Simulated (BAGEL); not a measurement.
# C3H6O (allyl alcohol) at HF/3-21G (density fitting with cc-pvqz-jkfit)

Aim: the vertical singlet–triplet gap of C3H6O (allyl alcohol) at HF/3-21G (density fitting with cc-pvqz-jkfit), from 2 runs. 

Program for the calculation: BAGEL 1.2.2.

## (1) The molecule

C3H6O has 10 atoms, charge 0, and is taken as a singlet. As SMILES, `C=CCO`. The coordinates come from a PBE0-D4/def2-TZVP relaxation. This is one conformer, not always the lowest.

Bond lengths: C1–C2 1.326 Å, C2–C3 1.492 Å, C3–O4 1.415 Å, C1–H5 1.086 Å, C1–H6 1.084 Å, C2–H7 1.088 Å, C3–H8 1.099 Å, C3–H9 1.094 Å, O4–H10 0.961 Å. Some angles: C1–C2–C3 124.1°, C2–C3–O4 112.1°, C1–C2–H7 120.2°, C3–C2–H7 115.7°, C2–C1–H5 121.2°, C2–C1–H6 121.9°, C2–C3–H8 109.9°, C2–C3–H9 110.3°, O4–C3–H8 111.5°, O4–C3–H9 105.3°.

## (2) A single-point energy at HF/3-21G (density fitting with cc-pvqz-jkfit)

Input file input.json:

```json
{ "bagel" : [

{
  "title" : "molecule",
  "basis" : "3-21g",
  "df_basis" : "cc-pvqz-jkfit",
  "angstrom" : true,
  "geometry" : [
    { "atom" : "C", "xyz" : [      -1.094380,       0.947500,       0.566230 ] },
    { "atom" : "C", "xyz" : [       0.141810,       0.497060,       0.404200 ] },
    { "atom" : "C", "xyz" : [       0.475240,      -0.869750,      -0.092820 ] },
    { "atom" : "O", "xyz" : [       1.288940,      -0.832690,      -1.250210 ] },
    { "atom" : "H", "xyz" : [      -1.954550,       0.320230,       0.350790 ] },
    { "atom" : "H", "xyz" : [      -1.295520,       1.949720,       0.926710 ] },
    { "atom" : "H", "xyz" : [       0.991940,       1.141760,       0.617410 ] },
    { "atom" : "H", "xyz" : [      -0.447940,      -1.439200,      -0.267630 ] },
    { "atom" : "H", "xyz" : [       1.060330,      -1.413160,       0.654980 ] },
    { "atom" : "H", "xyz" : [       0.834130,      -0.301460,      -1.909630 ] }
  ]
},

{ "title" : "hf" },

{ "title" : "print", "file" : "orbitals.molden", "orbitals" : true }

]}
```

Started as:

```bash
$ BAGEL_NUM_THREADS=1 BAGEL input.json > input.out
```

What it wrote:

```text
* using 1 threads per process

  ===============================================================
  ===============================================================

  *** Geometry ***

  { "atom" : "C", "xyz" : [     -2.068078,      1.790516,      1.070020 ] },
  { "atom" : "C", "xyz" : [      0.267982,      0.939307,      0.763827 ] },
  { "atom" : "C", "xyz" : [      0.898073,     -1.643589,     -0.175404 ] },
  { "atom" : "O", "xyz" : [      2.435744,     -1.573556,     -2.362554 ] },
  { "atom" : "H", "xyz" : [     -3.693564,      0.605147,      0.662897 ] },
  { "atom" : "H", "xyz" : [     -2.448178,      3.684437,      1.751228 ] },
  { "atom" : "H", "xyz" : [      1.874495,      2.157614,      1.166736 ] },
  { "atom" : "H", "xyz" : [     -0.846484,     -2.719694,     -0.505747 ] },
  { "atom" : "H", "xyz" : [      2.003733,     -2.670485,      1.237733 ] },
  { "atom" : "H", "xyz" : [      1.576277,     -0.569677,     -3.608678 ] },

  Number of auxiliary basis functions:      730

  Since a DF basis is specified, we compute 2- and 3-index integrals:
    o Being stored without compression. Storage requirement is 0.013 GB

  Number of basis functions:       48
  Number of electrons      :       32

    * METHOD: MOLECULE                             0.50

  *** RHF ***

  === Nuclear Repulsion ===
   117.2104216537

      * DIIS with orbital gradients will be used.

  === RHF iteration (3-21g) ===
      0       -190.74741469          0.02359556           0.04
      1       -190.83293678          0.01043127           0.04
      2       -190.84960040          0.00221381           0.04
      3       -190.85059316          0.00037411           0.04
      4       -190.85062919          0.00008590           0.04
      5       -190.85063215          0.00002525           0.04
      6       -190.85063231          0.00001206           0.05
      7       -190.85063236          0.00000280           0.04
      8       -190.85063236          0.00000079           0.04
      9       -190.85063236          0.00000036           0.04
     10       -190.85063236          0.00000011           0.04
     11       -190.85063236          0.00000004           0.04
     12       -190.85063236          0.00000001           0.05
    * SCF iteration converged.

    * Permanent dipole moment:
           (    0.690066,    -0.392886,    -0.116989) a.u.

    * METHOD: HF                                   0.69

    * METHOD: PRINT                                0.01

  ===============================================================
```

Run time: 1.3 s. Hardware: 1 thread of Arm Neoverse V1, shared host.

## (3) The triplet

Input file calc.json:

```json
{ "bagel" : [

{
  "title" : "molecule",
  "basis" : "3-21g",
  "df_basis" : "cc-pvqz-jkfit",
  "angstrom" : true,
  "geometry" : [
    { "atom" : "C", "xyz" : [      -1.094380,       0.947500,       0.566230 ] },
    { "atom" : "C", "xyz" : [       0.141810,       0.497060,       0.404200 ] },
    { "atom" : "C", "xyz" : [       0.475240,      -0.869750,      -0.092820 ] },
    { "atom" : "O", "xyz" : [       1.288940,      -0.832690,      -1.250210 ] },
    { "atom" : "H", "xyz" : [      -1.954550,       0.320230,       0.350790 ] },
    { "atom" : "H", "xyz" : [      -1.295520,       1.949720,       0.926710 ] },
    { "atom" : "H", "xyz" : [       0.991940,       1.141760,       0.617410 ] },
    { "atom" : "H", "xyz" : [      -0.447940,      -1.439200,      -0.267630 ] },
    { "atom" : "H", "xyz" : [       1.060330,      -1.413160,       0.654980 ] },
    { "atom" : "H", "xyz" : [       0.834130,      -0.301460,      -1.909630 ] }
  ]
},

{ "title" : "uhf", "charge" : 0, "nopen" : 2 },

{ "title" : "print", "file" : "orbitals.molden", "orbitals" : true }

]}
```

Started as:

```bash
$ BAGEL_NUM_THREADS=1 BAGEL calc.json > calc.out
```

What it wrote:

```text
* using 1 threads per process

  ===============================================================
  ===============================================================

  *** Geometry ***

  { "atom" : "C", "xyz" : [     -2.068078,      1.790516,      1.070020 ] },
  { "atom" : "C", "xyz" : [      0.267982,      0.939307,      0.763827 ] },
  { "atom" : "C", "xyz" : [      0.898073,     -1.643589,     -0.175404 ] },
  { "atom" : "O", "xyz" : [      2.435744,     -1.573556,     -2.362554 ] },
  { "atom" : "H", "xyz" : [     -3.693564,      0.605147,      0.662897 ] },
  { "atom" : "H", "xyz" : [     -2.448178,      3.684437,      1.751228 ] },
  { "atom" : "H", "xyz" : [      1.874495,      2.157614,      1.166736 ] },
  { "atom" : "H", "xyz" : [     -0.846484,     -2.719694,     -0.505747 ] },
  { "atom" : "H", "xyz" : [      2.003733,     -2.670485,      1.237733 ] },
  { "atom" : "H", "xyz" : [      1.576277,     -0.569677,     -3.608678 ] },

  Number of auxiliary basis functions:      730

  Since a DF basis is specified, we compute 2- and 3-index integrals:
    o Being stored without compression. Storage requirement is 0.013 GB

  Number of basis functions:       48
  Number of electrons      :       32

    * METHOD: MOLECULE                             0.49

  *** Open-shell HF ***

  === Nuclear Repulsion ===
   117.2104216537

      * DIIS with orbital gradients will be used.

  === UHF iteration (3-21g) ===
      0       -190.56586766          0.04750896           0.09
      1       -190.68311639          0.02180919           0.09
      2       -190.70755632          0.01259625           0.10
      3       -190.71523241          0.00243942           0.09
      4       -190.71739535          0.00078874           0.09
      5       -190.71767302          0.00040383           0.09
      6       -190.71776376          0.00015545           0.09
      7       -190.71777622          0.00005935           0.09
      8       -190.71777782          0.00001687           0.09
      9       -190.71777789          0.00000773           0.09
     10       -190.71777792          0.00000381           0.09
     11       -190.71777792          0.00000140           0.09
     12       -190.71777792          0.00000070           0.10
     13       -190.71777792          0.00000034           0.10
     14       -190.71777792          0.00000018           0.10
     15       -190.71777792          0.00000009           0.09
     16       -190.71777792          0.00000003           0.09
     17       -190.71777792          0.00000001           0.09
     18       -190.71777792          0.00000001           0.09
    * SCF iteration converged.

    * S^2 (UHF) is 2.0209

    * Permanent dipole moment:
           (    0.695912,    -0.411354,    -0.131334) a.u.

    * METHOD: UHF                                  1.89

    * METHOD: PRINT                                0.01

  ===============================================================
```

Wall time 2.5 s (1 thread of Arm Neoverse V1, shared host).

## (4) Results

At HF/3-21G (density fitting with cc-pvqz-jkfit):

| quantity | value |
| --- | --- |
| singlet: total energy | -190.85063 Eh |
| singlet: dipole moment | 2.04 D |
| singlet: HOMO energy | -10.30 eV |
| singlet: LUMO energy | 4.55 eV |
| singlet: HOMO–LUMO gap | 14.85 eV |
| triplet: total energy | -190.71778 Eh |
| triplet: dipole moment | 2.08 D |
| triplet: ⟨S²⟩ | 2.021 |
| vertical energy of the triplet above the singlet | 3.615 eV |

At this shape the triplet lies 3.62 eV (83 kcal/mol) above the singlet.
